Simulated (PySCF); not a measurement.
Simulated C 1s region for 3-chloro-1-butene (`C=C[C@H](C)Cl`), binding energy against the vacuum level.

Every computed line was given a Gaussian of 0.7 eV full width at half maximum and an area set by the number of equivalent atoms; the highest printed point is 100. Computed with delta-SCF UKS SCAN, pcX-2 on the ionised atom, pcseg-1 elsewhere, spin-free X2C in PySCF 2.14.0.

binding energy (eV), intensity and a bar:
```
    289.6          0 
    289.7          1 
    289.8          1 
    289.9          3 #
    290.0          7 ##
    290.1         13 ####
    290.2         22 #######
    290.3         34 ##########
    290.4         48 ##############
    290.5         63 ###################
    290.6         77 #######################
    290.7         89 ###########################
    290.8         98 #############################
    290.9        100 ##############################
    291.0         95 #############################
    291.1         84 #########################
    291.2         68 ####################
    291.3         50 ###############
    291.4         33 ##########
    291.5         20 ######
    291.6         12 ###
    291.7          8 ##
    291.8          8 ##
    291.9         11 ###
    292.0         17 #####
    292.1         25 #######
    292.2         33 ##########
    292.3         39 ############
    292.4         41 ############
    292.5         39 ############
    292.6         33 ##########
    292.7         25 #######
    292.8         17 #####
    292.9         10 ###
    293.0          5 ##
    293.1          3 #
    293.2          1 
    293.3          0 
    293.4          0
```

Question: Count the maxima, the lines and the sites behind this envelope.

Answer: The curve has 2 maxima (at 290.9 and 292.4 eV). Under it lie 4 lines from 4 inequivalent carbon sites. At this width some lines have no maximum of their own.

Question: Decompose the envelope and assign each component. Numbering: `[CH2:1]=[CH:2][C@H:3]([CH3:4])[Cl:5]`.

Answer: 
```
position (eV)  relative area  line  atoms           environment
       290.57              1  C 1s     C1  terminal =CH2 carbon
       290.93              1  C 1s     C2      alkene CH carbon
       291.05              1  C 1s     C4         methyl carbon
       292.40              1  C 1s     C3       sp3 C–Cl carbon
```

Question: What are the centre and the root-mean-square width of the whole band?

Answer: The area-weighted mean of the lines is 291.24 eV. Their own spread about it is 0.69 eV (rms) and each Gaussian has σ = 0.7/2.355 = 0.30 eV; the variances add, which gives 0.76 eV.

The listed C 1s values span 1.83 eV, from C1 (bonded to C (double bond) and 2 H) to C3 (bonded to Cl, 2 C and H). Summing the Pauling electronegativity differences to the bonded atoms, each weighted by its formal bond order, gives -0.70 for the lowest site and +0.26 for the highest; no listed site has a larger sum than the highest. The smallest sum, -1.05, belongs to C4, 0.48 eV above the lowest.

The curve has no shake-up lines and no vibrational structure. One conformer (not necessarily the lowest) at the PBE0-D3(BJ)/def2-SVP geometry, without solvent, vibrations or thermal averaging.

Conformer computed: `[CH2:1]=[CH:2][C@H:3]([CH3:4])[Cl:5]`: C1–C2–C3–C4 -122°.

Cost: the PySCF run behind this (12 atoms in its input) took 43 s (wall time) on one thread (processor not recorded).
